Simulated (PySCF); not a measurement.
Gas-phase reaction: 3 CH₃COOH → 2 CH₃ + C₄H₆ (butadiene) + 6 O

Computed with PySCF and rigid-rotor harmonic-oscillator thermochemistry at 1 bar. The comparison is the NASA 1993 polynomial table, which mixes measured and estimated data. † marks an energy on the PBE0/def2-TZVP geometry and frequencies; other levels use their own. 6-31G* has spherical d functions here. Open shells (unrestricted): CH₃ (multiplicity 2), O (multiplicity 3); the rest are closed-shell singlets. Spin-orbit splitting is ignored; it lowers the true energy and changes the entropy of O. B3LYP is the form with VWN-RPA correlation.

LDA/def2-TZVP† gives ΔH°(298 K) = 4055.5 kJ.

Q: What does B3LYP/6-31G* give, and where does the table lie?

A: B3LYP/6-31G*: 3105.5 kJ. Table: 3195.6 kJ.
